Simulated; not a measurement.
# Anti-La2O3-type Mg3Sb2

The numbers are results of HSE06+SOC (PAW), not measurements.

Run with plane-wave cutoff 460 eV, 6×6×4 k mesh (along the axes of the cell as run), Fermi–Dirac smearing 0.01 eV, PAW data made under PBE.

Cell: measured lattice: a = 4.5619 Å, b = 4.5619 Å, c = 7.2294 Å, α = 90.00°, β = 90.00°, γ = 120.00°.

For anti-La2O3-type Mg3Sb2, the band gap comes out as 0.53 eV (on the SCF k mesh) (indirect) and the smallest direct gap on the k points sampled is 1.64 eV.

Note: cell and atoms aren't relaxed at this level (largest force component 0.11 eV/Å).

The computed numbers hold no vibrational or temperature effects.

Cost on a shared machine: very roughly 29 core-minutes.
